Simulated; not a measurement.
The input, for the program:

```yaml
crystal:
  periodic: [false, false, false]
  atoms:
    - {symbol: P, position_ang: [0.000000, 0.047311, 0.846872]}
    - {symbol: Li, position_ang: [0.000000, -0.001928, -4.464140]}
    - {symbol: H, position_ang: [0.000000, 0.873443, 3.181480]}
    - {symbol: H, position_ang: [0.000000, -2.314038, 1.535853]}
basis:
  gaussian: {orbitals: 6-31G}
magnetization: {spin_polarized: false, initial_magnetization: 2}
correlation: {active_space: {window: {electrons: 4, orbitals: 4}, states: [{multiplicity: 4, weights: [-1, 1]}]}}
scf: {lower_state_search: full}
```

```sh
$ dft run in.yaml --threads 1 --pin off --events-out ev --progress --plain --max-ram 2393MiB
```

Q: What does the program do with this input?

A: Refused. The input was made wrong on purpose (impossible set of states or weights), so the run isn't a sound calculation of what was asked.
```
Error: set 0 asks for 2 states and needs as many positive weights; it has [-1.0, 1.0]
```

The run behind this (4 atoms in its input) lasted 0.03 s of wall time on one thread of AMD EPYC 9B45. The host was shared with other jobs. The program was a development build.
